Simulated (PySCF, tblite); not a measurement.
Isomers of C4H7OS (doublet state). Method: GFN2-xTB as coded in tblite; computed harmonic values from a numerical Hessian at the method's own geometry, unscaled. Errors from tens to a few hundred cm⁻¹ against measured bands are possible. Modes of hydrogen on sulfur can be 10 to 20 % off. One conformer each. Open shells enter through the occupations alone, without spin polarisation, and single modes of such species can be off by tens of per cent.

Electronic energies: B3LYP/pcH-1 single points on the GFN2-xTB geometries (PySCF, gas phase).

| SMILES | electronic energy, lowest = 0 (kJ/mol) |
| --- | --- |
| CCOC[C]=S | 65.1 |
| CS[C@H]1[CH]CO1 | 132.7 |
| CS[C@H]1C[CH]O1 | 106.3 |
| [CH2]C(=C)[S@@](C)=O | 144.5 |
| [CH2][C@H](S)C(C)=O | 0.0 |
| C[C@@H]1[CH][S@@](=O)C1 | 197.9 |
| [CH2]/C=C\[S@](C)=O | 152.0 |

Question: How do GFN2-xTB zero-point energies change the relative energies?

Answer: 
```csv
SMILES,ZPE (kJ/mol),of it from modes above 1550 cm⁻¹,electronic (kJ/mol),"with ZPE, lowest = 0 (kJ/mol)",lowest mode (cm⁻¹),rings
[CH2][C@H](S)C(C)=O,248.3,135.4,0.0,0.0,78,0
CCOC[C]=S,262.5,122.3,65.1,79.3,66,0
CS[C@H]1C[CH]O1,260.9,126.2,106.3,118.9,61,1
CS[C@H]1[CH]CO1,257.2,125.4,132.7,141.7,53,1
[CH2]C(=C)[S@@](C)=O,251.6,129.7,144.5,147.8,66,0
[CH2]/C=C\[S@](C)=O,254.2,129.3,152.0,157.9,76,0
C[C@@H]1[CH][S@@](=O)C1,262.4,126.8,197.9,212.0,85,1
```

The zero-point energies span 14.2 kJ/mol, from `[CH2][C@H](S)C(C)=O` to `CCOC[C]=S`. The order is unchanged.

Question: And how do the electronic energies of GFN2-xTB itself compare?

Answer: `[CH2][C@H](S)C(C)=O` 0.0; `CCOC[C]=S` 27.3; `CS[C@H]1C[CH]O1` 36.9; `CS[C@H]1[CH]CO1` 55.7; `[CH2]C(=C)[S@@](C)=O` 64.0; `[CH2]/C=C\[S@](C)=O` 57.2; `C[C@@H]1[CH][S@@](=O)C1` 39.3 kJ/mol, lowest = 0. Against the energies above, taken from the same isomer `[CH2][C@H](S)C(C)=O`, the largest difference is 158.6 kJ/mol.

Question: What do entropy and thermal enthalpy add at 298.15 K and 1 bar (rigid rotor, harmonic oscillator, one conformer each)?

Answer: 
| SMILES | point group | symmetry number | S (J/(mol K)) | H − H(0) (kJ/mol) | ZPE + H − H(0) − TS (kJ/mol) |
| --- | --- | --- | --- | --- | --- |
| [CH2][C@H](S)C(C)=O | C1 | 1 | 375.7 | 24.60 | 160.9 |
| CCOC[C]=S | Cs | 1 | 374.1 | 22.75 | 173.7 |
| CS[C@H]1C[CH]O1 | C1 | 1 | 356.9 | 21.32 | 175.8 |
| CS[C@H]1[CH]CO1 | C1 | 1 | 362.1 | 22.03 | 171.3 |
| [CH2]C(=C)[S@@](C)=O | C1 | 1 | 366.0 | 23.56 | 166.1 |
| [CH2]/C=C\[S@](C)=O | C1 | 1 | 365.4 | 23.18 | 168.4 |
| C[C@@H]1[CH][S@@](=O)C1 | C1 | 1 | 344.0 | 20.39 | 180.2 |

S holds R ln(2S + 1) for the spin.

Wall times with 13 atoms in the input: PySCF (7 runs), 37 to 98 s each. They ran on one thread of various AMD EPYC, Arm Neoverse and Intel Xeon processors. Each time covers all that its run computed. The hosts were shared with other jobs, which can slow a run.
